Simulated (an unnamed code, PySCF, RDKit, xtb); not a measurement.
# Which structure has the formula [CH5FNO2]+?, part 2 of 2

Only the formula [CH5FNO2]+ is given (charge +1). Aim: find the structure of lowest free energy at 600 K, then its properties.

xtb, the unnamed code and PySCF; isolated molecules.

## 12. Free energies and the winner

Energies in kcal/mol from c630a; G adds the thermal terms to the CCSD(T)/def2-SVP + MP2/def2-TZVPP - MP2/def2-SVP energy. The columns left of the relaxed level are at the tight-binding geometries.

| label | SMILES | spin | GFN2-xTB | HF/STO-3G | r2SCAN-D4/def2-SVP | B3LYP-D3(BJ)/def2-SVP | HF/def2-SVP | MP2/def2-SVP | CCSD(T)/def2-SVP + MP2/def2-TZVPP - MP2/def2-SVP | G | share at equilibrium | T1 |
| --- | --- | --- | --- | --- | --- | --- | --- | --- | --- | --- | --- | --- |
| c630a | [NH3+]C(O)(O)F | singlet | 0.0 | 0.0 | 0.0 | 0.0 | 0.0 | 0.0 | 0.0 | 0.0 | 100.0 % | 0.011 |
| c319a | [NH3+]O[C@H](O)F | singlet | 45.8 | 27.0 | 51.7 | 50.8 | 54.3 | 55.7 | 50.0 | 50.0 | < 0.1 % | 0.011 |
| c852a | O[NH2+][C@H](O)F | singlet | 53.3 | 36.9 | 57.8 | 56.3 | 60.8 | 60.5 | 54.9 | 55.5 | < 0.1 % | 0.011 |

Lowest found: c630a, `[NH3+]C(O)(O)F`, a singlet of point group C1. Bond lengths: C1–F2 1.352 Å, C1–N3 1.558 Å, C1–O4 1.341 Å, C1–O5 1.334 Å, N3–H6 1.031 Å, N3–H7 1.030 Å, N3–H8 1.032 Å, O4–H9 0.973 Å, O5–H10 0.974 Å. Some angles: F2–C1–N3 103.0°, F2–C1–O4 111.6°, F2–C1–O5 114.0°, N3–C1–O4 109.6°, N3–C1–O5 102.7°, O4–C1–O5 114.6°, C1–N3–H6 109.4°, C1–N3–H7 111.4°, C1–N3–H8 109.7°, C1–O4–H9 112.1°.

```xyz
10

C     0.2070   -0.9102    0.6388
F     0.5727    0.3912    0.6744
N     0.3051   -1.2612   -0.8760
O     1.0537   -1.6812    1.3359
O    -1.0835   -1.1187    0.9062
H     0.1459   -2.2718   -1.0043
H     1.2289   -1.0147   -1.2595
H    -0.4209   -0.7478   -1.4000
H     1.8462   -1.1924    1.6185
H    -1.2254   -1.2579    1.8592
```

## 13. Density, orbitals and dipole (PBE0/def2-TZVPD)

The input, input.yaml:

```yaml
crystal:
  periodic: [false, false, false]
  atoms:
    - {symbol: C, position_ang: [0.206983, -0.910167, 0.638763]}
    - {symbol: F, position_ang: [0.572723, 0.391200, 0.674433]}
    - {symbol: N, position_ang: [0.305124, -1.261170, -0.875984]}
    - {symbol: O, position_ang: [1.053675, -1.681191, 1.335938]}
    - {symbol: O, position_ang: [-1.083461, -1.118651, 0.906218]}
    - {symbol: H, position_ang: [0.145890, -2.271849, -1.004289]}
    - {symbol: H, position_ang: [1.228943, -1.014665, -1.259546]}
    - {symbol: H, position_ang: [-0.420943, -0.747812, -1.399965]}
    - {symbol: H, position_ang: [1.846170, -1.192377, 1.618544]}
    - {symbol: H, position_ang: [-1.225354, -1.257886, 1.859211]}
basis:
  gaussian:
    orbitals: def2-TZVPD
total_charge: 1
hamiltonian:
  xc: pbe0
output:
  forces: true
  orbitals: {seedname: orbitals}
```

The run is started by

```sh
dft run input.yaml --threads 2 --pin off --max-ram 4350MiB --events-out events.jsonl --progress --plain --runs-dir runs
```

Standard output, cut to the lines that bear on the results:

```text
Warning: RAYON_NUM_THREADS=2 ignored (pool sized by the plan → 2); use --threads N
Functional definition: PBE0
  name "PBE0"
[...]
1173 factors; their error is unknown
[...]
mean field -9407.12516123 eV, -345.7054732967 hartree, gradient 4.7e-5 eV, S^2 0.000000; 0 other end points of the search recorded, 0 dependent functions left out
[...]
reference -9407.12519857 eV, -345.7054746691 hartree; 21, 21 occupied and 218, 218 virtual orbitals, 1173 factors
[...]
Atom 5 at     0.145890    -2.271849    -1.004289 Å, force     0.053842     0.313326     0.095968 eV/Å
Atom 6 at     1.228943    -1.014665    -1.259546 Å, force    -0.275185    -0.059841     0.182560 eV/Å
Atom 7 at    -0.420943    -0.747812    -1.399965 Å, force     0.217575    -0.137488     0.206961 eV/Å
Atom 8 at     1.846170    -1.192377     1.618544 Å, force    -0.215071    -0.092467    -0.107668 eV/Å
Atom 9 at    -1.225354    -1.257886     1.859211 Å, force     0.055301     0.027292    -0.244681 eV/Å
Dipole moment:     0.240523    -0.341497    -0.706746 e Å
```

It took 8.7 s on 2 threads of Arm Neoverse V1, shared host.

## 14. Frequencies after a tight-binding relaxation (GFN2-xTB)

The input, start.xyz:

```xyz
10
c630a
C      0.206983    -0.910167     0.638763
F      0.572723     0.391200     0.674433
N      0.305124    -1.261170    -0.875984
O      1.053675    -1.681191     1.335938
O     -1.083461    -1.118651     0.906218
H      0.145890    -2.271849    -1.004289
H      1.228943    -1.014665    -1.259546
H     -0.420943    -0.747812    -1.399965
H      1.846170    -1.192377     1.618544
H     -1.225354    -1.257886     1.859211
```

The run is started by

```sh
xtb start.xyz --gfn 2 --ohess tight --chrg 1
```

Standard output, cut to the lines that bear on the results:

```text
[...]
         ::                     SUMMARY                     ::
         :::::::::::::::::::::::::::::::::::::::::::::::::::::
         :: total energy             -20.030050448445 Eh    ::
         :: gradient norm              0.000141056941 Eh/a0 ::
         :: HOMO-LUMO gap              9.704010950283 eV    ::
         ::.................................................::
         :: SCC energy               -20.150053921180 Eh    ::
         :: -> isotropic ES            0.172043087845 Eh    ::
         :: -> anisotropic ES         -0.004287340220 Eh    ::
         :: -> anisotropic XC         -0.007571917164 Eh    ::
         :: -> dispersion             -0.003436072343 Eh    ::
         :: repulsion energy           0.120003472736 Eh    ::
         :: add. restraining           0.000000000000 Eh    ::
         :: total charge               1.000000000000 e     ::
         :::::::::::::::::::::::::::::::::::::::::::::::::::::
[...]
          | TOTAL ENERGY              -20.030050448445 Eh   |
          | TOTAL ENTHALPY            -19.950902581006 Eh   |
          | TOTAL FREE ENERGY         -19.987104535013 Eh   |
          | GRADIENT NORM               0.000141036776 Eh/α |
[...]
```

## 15. Electronic excitations (TD-B3LYP/def2-SVPD)

An in-house driver calls PySCF's response routines at TD-B3LYP/def2-SVPD; it has no typed input.

Standard output:

```text
coarse grid: 8512 points
cycle   1  E = -345.4411324665  dE =  1.136e+00  |g| = 1.002e+00  |ddm| = 4.258e+00
cycle   2  E = -345.2067714741  dE =  2.344e-01  |g| = 1.552e+00  |ddm| = 3.210e+00
cycle   3  E = -345.6225365196  dE = -4.158e-01  |g| = 6.551e-02  |ddm| = 1.965e+00
cycle   4  E = -345.6229403573  dE = -4.038e-04  |g| = 4.768e-02  |ddm| = 1.086e-01
cycle   5  E = -345.6233536459  dE = -4.133e-04  |g| = 8.588e-03  |ddm| = 4.511e-02
cycle   6  E = -345.6233648883  dE = -1.124e-05  |g| = 2.974e-03  |ddm| = 1.119e-02
cycle   7  E = -345.6233665001  dE = -1.612e-06  |g| = 4.976e-04  |ddm| = 2.870e-03
final grid: 83080 points
cycle   8  E = -345.6774187365  dE = -4.104e-05  |g| = 5.320e-03  |ddm| = 7.111e-02
cycle   9  E = -345.6774125675  dE =  6.169e-06  |g| = 8.026e-03  |ddm| = 1.037e-02
cycle  10  E = -345.6774239613  dE = -1.139e-05  |g| = 4.539e-04  |ddm| = 6.105e-03
cycle  11  E = -345.6774239854  dE = -2.411e-08  |g| = 2.558e-04  |ddm| = 6.833e-04
cycle  12  E = -345.6774239966  dE = -1.124e-08  |g| = 5.347e-05  |ddm| = 2.580e-04
cycle  13  E = -345.6774239971  dE = -4.869e-10  |g| = 1.766e-05  |ddm| = 7.301e-05
converged SCF energy = -345.6774239971

Static polarisability (au): isotropic 30.692, principal 28.074 31.245 32.756

Singlet excitations
state   eV       nm        f      main configurations
  1   8.7496    141.7   0.02406   H->L 0.98
  2   9.1140    136.0   0.00730   H-1->L 0.97
  3   9.9638    124.4   0.01920   H->L+1 0.60, H->L+2 0.32
  4  10.0195    123.7   0.00966   H->L+2 0.55, H->L+1 0.24, H-1->L+1 0.09
  5  10.1085    122.7   0.01956   H-2->L 0.93
  6  10.2601    120.8   0.02671   H->L+3 0.37, H-1->L+1 0.33, H->L+5 0.14
  7  10.4220    119.0   0.01850   H-1->L+2 0.80, H->L+3 0.12
  8  10.4643    118.5   0.00746   H->L+3 0.40, H-1->L+1 0.38, H-1->L+2 0.10

Triplet excitations (Tamm-Dancoff, eV): 8.5856 8.9571 9.6540
```

The roots found:

| excited state | energy (eV) | strength |
| --- | --- | --- |
| 1 | 8.750 | 0.0241 |
| 2 | 9.114 | 0.0073 |
| 3 | 9.964 | 0.0192 |
| 4 | 10.020 | 0.0097 |
| 5 | 10.108 | 0.0196 |
| 6 | 10.260 | 0.0267 |
| 7 | 10.422 | 0.0185 |
| 8 | 10.464 | 0.0075 |

## 16. NMR shieldings (GIAO PBE0/pcSseg-1)

An in-house driver calls PySCF's response routines at GIAO PBE0/pcSseg-1; it has no typed input.

Standard output:

```text
coarse grid: 8512 points
cycle   1  E = -345.3008370133  dE =  1.172e+00  |g| = 9.861e-01  |ddm| = 2.549e+00
cycle   2  E = -345.1441281618  dE =  1.567e-01  |g| = 1.415e+00  |ddm| = 1.297e+00
cycle   3  E = -345.4707707618  dE = -3.266e-01  |g| = 5.456e-02  |ddm| = 7.611e-01
cycle   4  E = -345.4711309125  dE = -3.602e-04  |g| = 3.229e-02  |ddm| = 4.832e-02
cycle   5  E = -345.4713188471  dE = -1.879e-04  |g| = 7.914e-03  |ddm| = 2.029e-02
cycle   6  E = -345.4713296679  dE = -1.082e-05  |g| = 1.820e-03  |ddm| = 4.706e-03
cycle   7  E = -345.4713302246  dE = -5.568e-07  |g| = 4.828e-04  |ddm| = 1.300e-03
final grid: 83080 points
cycle   8  E = -345.5209727552  dE = -3.515e-05  |g| = 9.281e-03  |ddm| = 1.678e-02
cycle   9  E = -345.5209596356  dE =  1.312e-05  |g| = 1.276e-02  |ddm| = 1.110e-02
cycle  10  E = -345.5209875712  dE = -2.794e-05  |g| = 3.034e-04  |ddm| = 6.553e-03
cycle  11  E = -345.5209875834  dE = -1.226e-08  |g| = 1.621e-04  |ddm| = 2.719e-04
cycle  12  E = -345.5209875881  dE = -4.733e-09  |g| = 4.189e-05  |ddm| = 1.182e-04
cycle  13  E = -345.5209875884  dE = -2.261e-10  |g| = 1.845e-05  |ddm| = 2.946e-05
converged SCF energy = -345.5209875884

GIAO shielding tensors (ppm)
atom      isotropic    diamagn.    paramagn.     s11        s22        s33       span
  0 C       61.379     233.327    -171.947     43.777     58.461     81.900     38.123
  1 F      224.781     476.697    -251.916    163.392    181.299    329.651    166.259
  2 N      168.614     320.170    -151.556    138.416    146.943    220.484     82.067
  3 O      209.243     384.873    -175.630    162.393    194.944    270.392    107.998
  4 O      207.738     389.386    -181.648    169.414    187.642    266.159     96.745
  5 H       26.036      25.208       0.829     21.631     22.462     34.016     12.385
  6 H       26.349      27.936      -1.586     21.857     22.801     34.390     12.532
  7 H       25.673      29.037      -3.364     20.881     22.465     33.673     12.792
  8 H       26.481      28.475      -1.995     19.693     22.153     37.596     17.903
  9 H       26.416      27.557      -1.141     19.585     21.627     38.038     18.453
```

Isotropic shieldings, averaged over atoms that the bond graph makes equivalent (absolute, not shifts):

| atoms | shielding (ppm) |
| --- | --- |
| C1 | 61.4 |
| F2 | 224.8 |
| N3 | 168.6 |
| O4, O5 | 208.5 |
| H6, H7, H8 | 26.02 |
| H9, H10 | 26.45 |

## 17. One electron fewer at the same geometry (PBE0/def2-TZVPD)

input.yaml, as its differences from that of step 13:

```diff
@@ -1 +1,3 @@
+basis:
+  gaussian: {orbitals: def2-TZVPD}
 crystal:
@@ -13,10 +15,4 @@
     - {symbol: H, position_ang: [-1.225354, -1.257886, 1.859211]}
-basis:
-  gaussian:
-    orbitals: def2-TZVPD
-total_charge: 1
-hamiltonian:
-  xc: pbe0
-output:
-  forces: true
-  orbitals: {seedname: orbitals}
+magnetization: {spin_polarized: true, initial_magnetization: 1}
+hamiltonian: {xc: {name: PBE0}}
+total_charge: 2
```

The run is started by

```sh
dft run input.yaml --threads 2 --pin off --max-ram 4350MiB --events-out events.jsonl --progress --plain --runs-dir runs
```

Standard output, cut to the lines that bear on the results:

```text
Warning: RAYON_NUM_THREADS=2 ignored (pool sized by the plan → 2); use --threads N
Functional definition: PBE0
  name "PBE0"
[...]
1173 factors; their error is unknown
[...]
mean field -9389.24561993 eV, -345.0484122732 hartree, gradient 8.8e-6 eV, S^2 0.757318; 4 other end points of the search recorded, 0 dependent functions left out
reference -9389.24565067 eV, -345.0484134030 hartree; 21, 20 occupied and 218, 219 virtual orbitals, 1173 factors
Total energy: -9389.24565067 eV, -345.0484134030 hartree
```

It took 15 s on 2 threads of Arm Neoverse V1, shared host; peak memory 0.71 GiB.

Difference from the parent: 17.88 eV.

## 18. One electron more at the same geometry (PBE0/def2-TZVPD)

The input, input.yaml:

```yaml
crystal:
  periodic: [false, false, false]
  atoms:
    - symbol: C
      position_ang: [0.206983, -0.910167, 0.638763]
    - symbol: F
      position_ang: [0.572723, 0.391200, 0.674433]
    - symbol: "N"
      position_ang: [0.305124, -1.261170, -0.875984]
    - symbol: O
      position_ang: [1.053675, -1.681191, 1.335938]
    - symbol: O
      position_ang: [-1.083461, -1.118651, 0.906218]
    - symbol: H
      position_ang: [0.145890, -2.271849, -1.004289]
    - symbol: H
      position_ang: [1.228943, -1.014665, -1.259546]
    - symbol: H
      position_ang: [-0.420943, -0.747812, -1.399965]
    - symbol: H
      position_ang: [1.846170, -1.192377, 1.618544]
    - symbol: H
      position_ang: [-1.225354, -1.257886, 1.859211]
basis:
  gaussian: {orbitals: def2-TZVPD}
magnetization: {spin_polarized: true, initial_magnetization: 1}
hamiltonian: {xc: {name: PBE0}}
scf: {lower_state_search: off}
```

The run is started by

```sh
dft run input.yaml --threads 2 --pin off --max-ram 4350MiB --events-out events.jsonl --progress --plain --runs-dir runs
```

Standard output, cut to the lines that bear on the results:

```text
Warning: RAYON_NUM_THREADS=2 ignored (pool sized by the plan → 2); use --threads N
Functional definition: PBE0
  name "PBE0"
[...]
1173 factors; their error is unknown
[...]
mean field -9410.88766316 eV, -345.8437426923 hartree, gradient 3.8e-6 eV, S^2 0.750453; 0 other end points of the search recorded, 0 dependent functions left out
reference -9410.88769945 eV, -345.8437440258 hartree; 22, 21 occupied and 217, 218 virtual orbitals, 1173 factors
Total energy: -9410.88769945 eV, -345.8437440258 hartree
Checks for a lower state left out: stability, starts, cluster_reference, orbital_swaps, neighbouring_geometries, increment
```

Wall time 7.2 s (2 threads of Arm Neoverse V1, shared host); peak memory 0.66 GiB.

Parent less the species with the added electron: 3.76 eV.

## 19. The triplet at the same geometry (PBE0/def2-TZVPD)

The input, input.yaml:

```yaml
crystal:
  periodic: [false, false, false]
  atoms:
    - {symbol: C, position_ang: [0.206983, -0.910167, 0.638763]}
    - {symbol: F, position_ang: [0.572723, 0.391200, 0.674433]}
    - {symbol: "N", position_ang: [0.305124, -1.261170, -0.875984]}
    - {symbol: O, position_ang: [1.053675, -1.681191, 1.335938]}
    - {symbol: O, position_ang: [-1.083461, -1.118651, 0.906218]}
    - {symbol: H, position_ang: [0.145890, -2.271849, -1.004289]}
    - {symbol: H, position_ang: [1.228943, -1.014665, -1.259546]}
    - {symbol: H, position_ang: [-0.420943, -0.747812, -1.399965]}
    - {symbol: H, position_ang: [1.846170, -1.192377, 1.618544]}
    - {symbol: H, position_ang: [-1.225354, -1.257886, 1.859211]}
basis:
  gaussian:
    orbitals: def2-TZVPD
total_charge: 1
magnetization:
  spin_polarized: true
  initial_magnetization: 2
hamiltonian:
  xc: pbe0
```

The run is started by

```sh
dft run input.yaml --threads 2 --pin off --max-ram 4350MiB --events-out events.jsonl --progress --plain --runs-dir runs
```

Standard output, cut to the lines that bear on the results:

```text
Warning: RAYON_NUM_THREADS=2 ignored (pool sized by the plan → 2); use --threads N
Functional definition: PBE0
  name "PBE0"
[...]
1173 factors; their error is unknown
[...]
mean field -9398.11934593 eV, -345.3745156888 hartree, gradient 1.1e-5 eV, S^2 2.006671; 6 other end points of the search recorded, 0 dependent functions left out
reference -9398.11939071 eV, -345.3745173346 hartree; 22, 20 occupied and 217, 219 virtual orbitals, 1173 factors
Total energy: -9398.11939071 eV, -345.3745173346 hartree
```

Wall time 31 s (2 threads of Arm Neoverse V1, shared host); peak memory 0.97 GiB.

It lies 9.01 eV above the singlet.

## 20. Outcome

This closing draws on all 2 parts.

```
                                                        quantity                                                                    value
                                          lowest structure found                                              [NH3+]C(O)(O)F, singlet, C1
                                                   next finalist                     [NH3+]O[C@H](O)F, singlet, 50.0 kcal/mol higher in G
                       share at equilibrium, among the finalists                                                                  100.0 %
                                                          funnel  33 starts, 26 minima at GFN2-xTB, 8 screening runs, 3 relaxed, 3 ranked
harmonic wavenumbers, lowest and highest (B3LYP-D3(BJ)/def2-SVP)                                                        181 and 3762 cm⁻¹
                             rotational constants, same geometry                                                0.182, 0.1721, 0.165 cm⁻¹
                                   HOMO energy (PBE0/def2-TZVPD)                                                                -15.32 eV
                                   LUMO energy (PBE0/def2-TZVPD)                                                                 -5.13 eV
                                 HOMO–LUMO gap (PBE0/def2-TZVPD)                                                                 10.19 eV
                          lowest excitation (TD-B3LYP/def2-SVPD)                                                      8.75 eV (f = 0.024)
                    strongest of the states computed, same level                                                     10.26 eV (f = 0.027)
             lowest triplet excitation, same level, Tamm-Dancoff                                                                  8.59 eV
                                      vertical ionisation energy                                                                 17.88 eV
                  vertical recombination energy (electron added)                                                                  3.76 eV
                                   vertical triplet less singlet                                                                 +9.01 eV
```

What this shows: `[NH3+]C(O)(O)F` comes out lowest. Among the finalists first place is clear (50.0 kcal/mol); structures outside the list aren't covered. GFN2-xTB, HF/STO-3G, r2SCAN-D4/def2-SVP, B3LYP-D3(BJ)/def2-SVP, HF/def2-SVP and MP2/def2-SVP already put its bonding pattern lowest among the structures in one piece. A loose complex, O.[H]/[O+]=C(/N)F, lay +3.9 kcal/mol from the best structure in one piece at the screening level; it was neither relaxed nor ranked, and may be the true minimum. Lowest found is not proven lowest: the search is finite, and each finalist counts with one conformer. Patterns outside the rules of the enumeration were met only by chance.
